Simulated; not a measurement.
The input, for the program:

```yaml
crystal:
  periodic: [false, false, false]
  atoms:
    - {symbol: C, position_ang: [0.000000, -0.088918, 1.623428]}
    - {symbol: Ga, position_ang: [0.000000, 0.009148, -0.287682]}
    - {symbol: H, position_ang: [0.000000, 0.334283, 2.622499]}
    - {symbol: H, position_ang: [0.000000, 1.420032, -0.970828]}
    - {symbol: H, position_ang: [0.000000, -1.327540, -1.096565]}
basis:
  gaussian: {orbitals: cc-pVDZ}
total_charge: 1
magnetization: {spin_polarized: true, initial_magnetization: 3}
hamiltonian: {xc: {name: PBE0}}
output: {orbitals: {seedname: orbitals}}
```

```sh
$ dft run in.yaml --threads 1 --pin off --events-out ev --progress --plain --max-ram 2393MiB
```

Log:

```
585 factors; integrals over basis functions are off by at most 7.7e-4 eV
mean field evaluation 1: about -53433.6838 eV, gradient 2.9e1 eV
mean field evaluation 2: about -53415.0332 eV, gradient 5.0e1 eV
mean field evaluation 4: about -53439.4044 eV, gradient 1.6e0 eV
mean field evaluation 8: about -53439.4709 eV, gradient 3.4e-1 eV
mean field evaluation 16: about -53439.4728 eV, gradient 1.3e-2 eV
mean field evaluation 32: about -53439.3255 eV, gradient 8.4e-1 eV
mean field -53439.47283280 eV, -1963.8644040298 hartree, gradient 4.6e-6 eV, S^2 3.773740; 2 other end points of the search recorded, 0 dependent functions left out
reference -53439.47286109 eV, -1963.8644050694 hartree; 21, 18 occupied and 35, 38 virtual orbitals, 585 factors
Total energy: -53439.47286109 eV, -1963.8644050694 hartree
```

Ran on 1 thread of Intel Xeon 6975P-C, shared host: 1.9 s wall, 0.19 GiB peak host memory.
